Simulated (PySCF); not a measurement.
A PySCF script (with the pyscf-properties extension) for the NMR shieldings of `[H]/P=C(/C)CC`, C$_{4}$H$_{9}$P, on a GFN2-xTB, dihedral held geometry:

```python
import basis_set_exchange as bse
import numpy as np
from pyscf import gto, dft
from pyscf.prop import nmr

atoms = """
C    -1.245552   -1.092605   -0.333239
C    -0.812266    0.169295    0.414869
C     0.514141    0.688904   -0.052580
C     0.605997    1.071966   -1.496345
P     1.879458    0.842743    0.917582
H    -2.166186   -1.480385    0.096393
H    -0.478315   -1.860142   -0.254250
H    -1.421187   -0.882760   -1.384623
H    -1.569921    0.945474    0.258570
H    -0.772314   -0.044918    1.485447
H    -0.213401    1.738207   -1.769916
H     0.540074    0.187691   -2.131732
H     1.551109    1.569864   -1.706195
H     1.302547    0.351005    2.098207
"""
names = dict.fromkeys(["C", "P", "H"], "pcSseg-1")
basis = {el: gto.basis.parse(bse.get_basis(n, elements=[el], fmt="nwchem")) for el, n in names.items()}
mol = gto.M(atom=atoms, basis=basis, charge=0, verbose=0)
mf = dft.RKS(mol, xc="PBE0")
mf.grids.level = 2
mf.grids.alignment = dft.numint.BLKSIZE   # the property module wants whole blocks of grid points
mf.conv_tol = 1e-9
mf.kernel()

calc = nmr.RKS(mf)   # GIAO
C = mf.mo_coeff
Co = C[:, mf.mo_occ > 0]
resp = mf.gen_response(singlet=True, hermi=2)
def vind(x):   # induced exchange potential for any number of trial vectors
    d = np.einsum("pi,xij,qj->xpq", C, 2 * x.reshape(-1, C.shape[1], Co.shape[1]), Co, optimize=True)
    return np.einsum("xpq,pi,qj->xij", resp(d - d.transpose(0, 2, 1)), C, Co, optimize=True).ravel()
mo1, _ = nmr.rhf.solve_mo1(calc, with_cphf=vind)
sigma = calc.kernel(mo1)
for i, s in enumerate(sigma):   # ppm
    print("%2d %-2s %9.2f" % (i, mol.atom_pure_symbol(i), np.trace(s) / 3))
```

Task: What does it print?

Result: 
```
 0 C     169.67
 1 C     137.70
 2 C     -49.46
 3 C     158.73
 4 P     114.94
 5 H      30.44
 6 H      30.86
 7 H      30.31
 8 H      28.97
 9 H      28.47
10 H      29.75
11 H      29.19
12 H      28.75
13 H      25.56
```

These numbers come from an equivalent density-fitted implementation of the same equations, which agrees with the script to about 0.01 ppm for H and up to a few tenths of a ppm for heavy atoms, so last digits may differ.

The geometry is no minimum: GFN2-xTB, dihedral held.

Size and cost of the density-fitted run: 137 basis functions, 16 s wall time on 1 thread of an Arm Neoverse V2, shared host; peak memory 0.66 GiB.
